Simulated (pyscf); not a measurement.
Cl–BH–Cl + H₂ → H₂B–Cl + HCl (four-centre exchange; singlet surface; B–Cl, H–H broken, B–H, Cl–H formed). Optimised with ωB97X-D3(BJ)/def2-SVP in PySCF. Energies in eV from the separated reactants.

```
level                   barrier  reaction energy
----------------------  -------  ---------------
ωB97X-D3(BJ)/def2-TZVP      ___            +0.78
PBE/def2-TZVP              1.16            +0.82
B3LYP-D3(BJ)/def2-TZVP     1.42            +0.77
PBE0-D3(BJ)/def2-TZVP      1.22            +0.79
ωB97M-D3(BJ)/def2-TZVP     1.42            +0.74
HF/def2-TZVP                ___              ___
```

Q: What belongs in the gaps?

A: 
- ωB97X-D3(BJ)/def2-TZVP, barrier: 1.45
- HF/def2-TZVP, barrier: 2.10
- HF/def2-TZVP, reaction energy: +0.52

The functionals in the table span 0.29 eV in this barrier, from PBE to ωB97X-D3(BJ)/def2-TZVP. The same reactants can also swap hydrogen atoms between B–H and H₂, which gives back Cl–BH–Cl + H₂, over a lower barrier (+1.20 eV at ωB97M-D3(BJ)/def2-TZVP, against +1.42 eV here). One saddle was located; it need not be the lowest between these sides.
